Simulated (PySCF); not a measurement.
Compound: C₄H₅FO.
SMILES: `F[C@@H]1C=COC1`

The closed-shell ground state was solved at several levels (PySCF, density fitting, gas phase, non-relativistic). One conformer (not necessarily the lowest) at the PBE0-D3(BJ)/def2-SVP geometry, without solvent, vibrations or thermal averaging.

```json
{"level": "wB97X-D/def2-SVPD", "basis functions": "166", "HOMO (eV)": "-8.82", "LUMO (eV)": "1.84", "gap (eV)": "10.66", "dipole (D)": "1.75"}
{"level": "B3LYP/pcJ-1", "basis functions": "212", "HOMO (eV)": "-6.64", "LUMO (eV)": "-0.04", "gap (eV)": "6.60", "dipole (D)": "1.70"}
{"level": "B97-2/pcSseg-2", "basis functions": "286", "HOMO (eV)": "-6.66", "LUMO (eV)": "-0.02", "gap (eV)": "6.64", "dipole (D)": "1.69"}
```

Problem. What might PBE0/pcSseg-1 (127 basis functions) give for the same quantities?

Solution. HOMO -6.89 eV, LUMO 0.19 eV, gap 7.08 eV, dipole 1.71 D.

Problem. Over all these levels, which gives the widest orbital gap and which the narrowest?

Solution. wB97X-D/def2-SVPD (range-separated hybrid) has the widest, 10.66 eV, and B3LYP/pcJ-1 (global hybrid, 20 % exact exchange) the narrowest, 6.60 eV. Functional and basis both differ between the two, so the spread mixes both effects.

Problem. How far do the dipole and the HOMO energy spread over the levels?

Solution. The dipole runs from 1.69 to 1.75 D (mean 1.71 D) and the HOMO from -8.82 to -6.64 eV.

Wall times with 11 atoms in the input: TDDFT wB97X-D/def2-SVPD, 8.9 s; PBE0/pcSseg-1 NMR shielding, 10 s; B3LYP/pcJ-1 indirect spin-spin coupling, 24 s; B97-2/pcSseg-2 NMR shielding, 33 s. They ran on one thread of AMD EPYC 9R45 or Arm Neoverse V1. Each time covers all that its run computed. The hosts were shared, so the times are rough.
